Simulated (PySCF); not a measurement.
## A series of derivatives of furan

Parent skeleton `[cH:1]1[cH:2][cH:3][o:4][cH:5]1`; one hydrogen on atom 3 is replaced by X. Hydrogens on one atom are averaged.

[PySCF: PBE0/pcSseg-1 with gauge-including orbitals; GFN2-xTB structure; in vacuum; fast rotation and ring inversion assumed for equivalent nuclei; one computed conformer; non-relativistic]

δ = σ(ref) − σ, references computed at the same level: TMS for ¹³C (σref 186.93) and ¹H (σref 31.72); ¹⁷O (σref 336.08) vs H2O.

Parent (X = H): C1 116.7, C2 116.7, C3 147.1, O4 303.6, C5 147.1, H(C1) 6.70, H(C2) 6.70, H(C5) 7.57 ppm. Effects are Δδ = δ(X) − δ(H), positive for deshielding.

Q: Order these by the shift of O4, most shielded first.
A. X = COOCH3
B. X = COO-
C. X = 2-furyl
D. X = ethynyl
E. X = SO3H

A: C (-18.5 ppm), E (-3.0 ppm), A (+3.9 ppm), B (+9.1 ppm), D (+11.2 ppm).

Q: Order these by the shift of C5, most shielded first.
A. X = OSiMe3
B. X = CHO
C. X = ethynyl
D. X = SSiH3
E. X = COO-
F. X = COOCH3

A: A (-12.9 ppm), E (-9.5 ppm), D (-0.5 ppm), C (+1.5 ppm), F (+3.5 ppm), B (+5.5 ppm).

Q: Order these by the shift of H(C1), most shielded first.
A. X = COO-
B. X = COOCH3
C. X = propynyl

A: A (-0.60 ppm), C (-0.08 ppm), B (+0.10 ppm).

Unscaled 17O shifts of doubly bonded oxygen tend to come out too high, by tens of ppm or more. Experimental scales use liquid or dissolved standards, which lie at an offset from isolated H2O (liquid H2O: subtract about 36 ppm).

Time and hardware: 10 timed runs behind this (PBE0/pcSseg-1 NMR shielding; inputs of 9 to 22 atoms) needed 7.3 to 51 s of wall time each (median 18 s), on one thread (processor not recorded).
